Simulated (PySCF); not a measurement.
**15N chemical shifts**

[PySCF: shieldings: GIAO PBE0/pcSseg-1; structure optimised with GFN2-xTB; one conformer; no relativistic terms; no solvent model; one averaged value for each set of equivalent atoms]

Shieldings were converted by a linear fit to measured shifts: 15N: δ = -148.07 − 0.921σ (rms 6.3 ppm, 71 shifts vs CH3NO2, solution or neat liquid). A few per cent of atoms miss by over 2 rms, more outside the fitted compound classes.

Problem. Give the 15N shifts of `NP(c1ccoc1)N([SiH3])[SiH3]`.

Solution. 
| compound | environment | δ (ppm) |
| --- | --- | --- |
| [NH2:1][P:2]([c:3]1[cH:4][cH:5][o:6][cH:7]1)[N:8]([SiH3:9])[SiH3:10] | N1: nitrogen bonded to P, 2 H | -353.9 |
| [NH2:1][P:2]([c:3]1[cH:4][cH:5][o:6][cH:7]1)[N:8]([SiH3:9])[SiH3:10] | N8: nitrogen bonded to P, 2 Si | -368.0 |

Problem. Match the shifts 14.8, -16.8, -114.5, -246.2, -286.4, -362.9 ppm to `C=CC(=C)N([SiH3])[SiH3]`, `CN(C)C(=S)C(Cl)Cl`, `C=N/C(=C\[SiH3])C[SiH3]`, `C=NO`, `C[C@H](C#N)C([SiH3])[SiH3]`, `NC=O`.

Solution. 14.8: C=NO (oxime nitrogen); -16.8: C=N/C(=C\[SiH3])C[SiH3] (imine nitrogen); -114.5: C[C@H](C#N)C([SiH3])[SiH3] (nitrile nitrogen); -246.2: CN(C)C(=S)C(Cl)Cl (thioamide-type nitrogen); -286.4: NC=O (amide-type nitrogen); -362.9: C=CC(=C)N([SiH3])[SiH3] (enamine nitrogen).

Time and hardware: 7 timed runs behind this (PBE0/pcSseg-1 NMR shielding; inputs of 6 to 21 atoms) took 2.4 to 70 s of wall time each (median 52 s), on one thread of various Arm Neoverse and Intel Xeon processors (where recorded). Some hosts were shared, so the times are rough.
